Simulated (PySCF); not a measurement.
How do the members of this family differ from one of them?

PySCF, PBE0/def2-SVPD, density fitting, gas phase; each molecule at its own GFN2-xTB geometry, one conformer. Singlet excitations by full TDDFT with frozen cores and triplets by Tamm–Dancoff TDDFT. 

Torsions of the conformers computed, which needn't be the lowest (atom-mapped SMILES):
- `[CH2:1]=[CH:2][CH2:3][NH2:4]`: C1–C2–C3–N4 -133°, H–N4–C3–C2 -179°, H–N4–C3–C2 62°
- `[NH2:1][CH:2]1[CH2:3][CH2:4][CH2:5]1`: H–N1–C2–C3 -56°, H–N1–C2–C3 -175°
- `[NH2:1][CH:2]1[CH2:3][CH2:4]1`: H–N1–C2–C3 35°, H–N1–C2–C3 155°
- `[CH3:1][CH:2]([CH3:3])[NH2:4]`: H–N4–C2–C1 -179°, H–N4–C2–C1 -60°
- `[CH3:1][C:2]([CH3:3])([CH3:4])[NH2:5]`: H–N5–C2–C1 -59°, H–N5–C2–C1 60°
- `[NH2:1][CH2:2][C:3]([F:4])([F:5])[F:6]`: N1–C2–C3–F4 60°, H–N1–C2–C3 178°, H–N1–C2–C3 -61°

Reference: `C=CCN`, with HOMO energy -6.97 eV, LUMO energy 0.22 eV, lowest singlet excitation 5.92 eV, lowest triplet excitation 4.46 eV, mean polarisability 47.9 au and dipole moment 1.23 D.

Changes against it:

```json
{"molecule": "CC(C)N", "Δ HOMO energy (eV)": "+0.11", "Δ LUMO energy (eV)": "+0.51", "Δ lowest singlet excitation (eV)": "+0.33", "Δ lowest triplet excitation (eV)": "+1.51", "Δ mean polarisability (au)": "+0.8", "Δ dipole moment (D)": "0.00"}
{"molecule": "CC(C)(C)N", "Δ HOMO energy (eV)": "+0.15", "Δ LUMO energy (eV)": "+0.35", "Δ lowest singlet excitation (eV)": "+0.25", "Δ lowest triplet excitation (eV)": "+1.47", "Δ mean polarisability (au)": "+12.3", "Δ dipole moment (D)": "-0.07"}
{"molecule": "NCC(F)(F)F", "Δ HOMO energy (eV)": "-0.68", "Δ LUMO energy (eV)": "+0.28", "Δ lowest singlet excitation (eV)": "+0.72", "Δ lowest triplet excitation (eV)": "+1.86", "Δ mean polarisability (au)": "-10.1", "Δ dipole moment (D)": "+1.85"}
```

Rows whose labels were lost:

```json
{"row": "P", "Δ HOMO energy (eV)": "+0.31", "Δ LUMO energy (eV)": "+0.60", "Δ lowest singlet excitation (eV)": "+0.24", "Δ lowest triplet excitation (eV)": "+1.44", "Δ mean polarisability (au)": "+7.6", "Δ dipole moment (D)": "-0.05"}
{"row": "Q", "Δ HOMO energy (eV)": "+0.52", "Δ LUMO energy (eV)": "+0.69", "Δ lowest singlet excitation (eV)": "+0.10", "Δ lowest triplet excitation (eV)": "+1.31", "Δ mean polarisability (au)": "-3.8", "Δ dipole moment (D)": "-0.06"}
```

Q: Which row belongs to which of `NC1CCC1` and `NC1CC1`?

A: P = `NC1CCC1` and Q = `NC1CC1`. P and Q are told apart most clearly by the mean polarisability (+7.6 against -3.8 au).

Run times: 6 timed runs behind this (TDDFT PBE0/def2-SVPD; inputs of 10 to 16 atoms) took 8 to 26 s of wall time each (median 13 s), on one thread (processor not recorded).
